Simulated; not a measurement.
Born–Oppenheimer molecular dynamics of CH3SSi (6 atoms, charge 0, multiplicity 2). It starts from a relaxed structure.

Computed with UKS PBE0-D4/6-31G.

- ensemble: NVE (velocity Verlet)
- time step: 0.5 fs
- steps asked: 155
- starting velocities drawn for: 500 K
- masses: H 2.014 u
- seed: 15751

Frames 2.5 fs apart, positions in Å, forces in eV/Å.

Velocities at 40.0 fs (Å/ps):

```
Si 1.76 -1.20 1.04
C -0.87 2.13 -0.08
S -0.84 -0.76 -0.70
H -9.12 -7.58 0.53
H -0.82 15.17 -2.10
H 3.94 8.55 -1.25
```

```xyz
6
Properties=species:S:1:pos:R:3:forces:R:3 time_fs=40.0 energy_less_start_eV=0.196 T=122
Si -0.842 0.360 -0.835 0.67 -1.81 1.15
C -0.022 -0.428 0.465 -0.17 0.01 -0.45
S 1.108 -0.394 1.804 0.17 0.05 -0.16
H -1.513 -0.553 -1.753 -0.46 -0.12 -0.50
H -0.879 1.768 -0.893 -0.22 1.87 -0.36
H 2.237 -0.554 1.009 0.00 0.00 0.32
6
Properties=species:S:1:pos:R:3:forces:R:3 time_fs=42.5 energy_less_start_eV=0.105 T=297
Si -0.837 0.356 -0.832 0.20 -0.60 0.48
C -0.024 -0.423 0.464 0.03 -0.11 -0.19
S 1.106 -0.396 1.802 0.22 0.04 -0.22
H -1.541 -0.572 -1.758 -0.18 0.24 -0.14
H -0.884 1.827 -0.904 -0.18 0.43 -0.29
H 2.247 -0.533 1.011 -0.09 0.00 0.35
6
Properties=species:S:1:pos:R:3:forces:R:3 time_fs=45.0 energy_less_start_eV=0.119 T=271
Si -0.832 0.350 -0.827 -0.33 0.53 -0.25
C -0.027 -0.418 0.462 0.29 -0.25 0.14
S 1.105 -0.398 1.800 0.11 0.04 -0.18
H -1.575 -0.584 -1.766 0.09 0.54 0.19
H -0.894 1.900 -0.922 -0.10 -0.86 -0.17
H 2.253 -0.511 1.024 -0.06 -0.01 0.27
6
Properties=species:S:1:pos:R:3:forces:R:3 time_fs=47.5 energy_less_start_eV=0.184 T=144
Si -0.827 0.345 -0.823 -0.72 1.17 -0.77
C -0.028 -0.415 0.460 0.50 -0.36 0.38
S 1.103 -0.400 1.797 -0.08 0.05 -0.04
H -1.606 -0.581 -1.770 0.26 0.66 0.37
H -0.908 1.949 -0.946 -0.03 -1.50 -0.07
H 2.259 -0.490 1.044 0.07 -0.03 0.12
6
Properties=species:S:1:pos:R:3:forces:R:3 time_fs=50.0 energy_less_start_eV=0.189 T=136
Si -0.824 0.343 -0.820 -0.85 1.40 -0.92
C -0.026 -0.413 0.461 0.55 -0.39 0.40
S 1.102 -0.401 1.794 -0.20 0.06 0.18
H -1.630 -0.558 -1.763 0.28 0.56 0.36
H -0.922 1.955 -0.973 0.04 -1.59 0.02
H 2.266 -0.470 1.068 0.19 -0.04 -0.04
6
Properties=species:S:1:pos:R:3:forces:R:3 time_fs=52.5 energy_less_start_eV=0.115 T=279
Si -0.822 0.343 -0.820 -0.67 1.22 -0.67
C -0.022 -0.413 0.463 0.42 -0.33 0.17
S 1.100 -0.403 1.792 -0.15 0.06 0.39
H -1.646 -0.518 -1.746 0.12 0.26 0.16
H -0.935 1.914 -0.998 0.08 -1.18 0.07
H 2.279 -0.451 1.091 0.20 -0.04 -0.11
6
Properties=species:S:1:pos:R:3:forces:R:3 time_fs=55.0 energy_less_start_eV=0.058 T=388
Si -0.822 0.346 -0.820 -0.26 0.48 -0.11
C -0.015 -0.415 0.466 0.15 -0.20 -0.24
S 1.098 -0.404 1.790 0.10 0.06 0.55
H -1.659 -0.472 -1.725 -0.14 -0.15 -0.14
H -0.946 1.839 -1.022 0.08 -0.15 0.03
H 2.297 -0.433 1.111 0.07 -0.03 -0.09
6
Properties=species:S:1:pos:R:3:forces:R:3 time_fs=57.5 energy_less_start_eV=0.120 T=268
Si -0.823 0.350 -0.821 0.18 -0.80 0.50
C -0.008 -0.418 0.468 -0.11 -0.06 -0.62
S 1.096 -0.405 1.790 0.40 0.06 0.63
H -1.675 -0.429 -1.707 -0.38 -0.52 -0.39
H -0.955 1.761 -1.045 0.04 1.35 -0.10
H 2.318 -0.416 1.128 -0.13 -0.03 -0.02
6
Properties=species:S:1:pos:R:3:forces:R:3 time_fs=60.0 energy_less_start_eV=0.201 T=113
Si -0.823 0.352 -0.821 0.29 -1.68 0.72
C -0.002 -0.421 0.467 -0.25 0.03 -0.81
S 1.095 -0.406 1.790 0.59 0.06 0.65
H -1.703 -0.402 -1.700 -0.38 -0.62 -0.37
H -0.962 1.722 -1.071 0.02 2.24 -0.21
H 2.334 -0.400 1.145 -0.28 -0.03 0.02
6
Properties=species:S:1:pos:R:3:forces:R:3 time_fs=62.5 energy_less_start_eV=0.145 T=221
Si -0.823 0.351 -0.820 -0.09 -1.11 0.28
C 0.004 -0.424 0.462 -0.20 0.04 -0.73
S 1.095 -0.407 1.792 0.55 0.06 0.60
H -1.741 -0.393 -1.704 -0.10 -0.45 -0.10
H -0.969 1.746 -1.103 0.14 1.50 -0.05
H 2.343 -0.385 1.163 -0.30 -0.04 0.00
6
Properties=species:S:1:pos:R:3:forces:R:3 time_fs=65.0 energy_less_start_eV=0.096 T=315
Si -0.823 0.348 -0.818 -0.66 0.12 -0.48
C 0.008 -0.427 0.454 0.01 0.00 -0.42
S 1.096 -0.408 1.795 0.30 0.05 0.50
H -1.782 -0.396 -1.711 0.26 -0.17 0.23
H -0.971 1.814 -1.136 0.28 0.04 0.24
H 2.343 -0.371 1.180 -0.18 -0.04 -0.08
6
Properties=species:S:1:pos:R:3:forces:R:3 time_fs=67.5 energy_less_start_eV=0.149 T=212
Si -0.824 0.345 -0.817 -1.07 1.01 -1.04
C 0.013 -0.430 0.443 0.25 -0.07 -0.06
S 1.097 -0.409 1.799 -0.05 0.05 0.38
H -1.815 -0.405 -1.711 0.52 0.05 0.44
H -0.965 1.883 -1.161 0.34 -1.00 0.45
H 2.338 -0.359 1.194 0.01 -0.04 -0.18
```

Of the whole run (78 fs, mean temperature of the second half 232 K): The conserved energy stayed within 0.14 meV per atom of its start (net change 0.0098 meV per atom), so the integration is sound. The temperature averaged 0.46 of the 500 K drawn at the start: a run that starts near a minimum puts about half its kinetic energy into the potential. A run of 0.077 ps of so small a system gives no equilibrium averages. Limits of this set-up: no polarisation functions.

Time of the run: 5.2 min on 1 thread of Arm Neoverse V2, with other jobs on the host, peak memory 0.2 GiB.
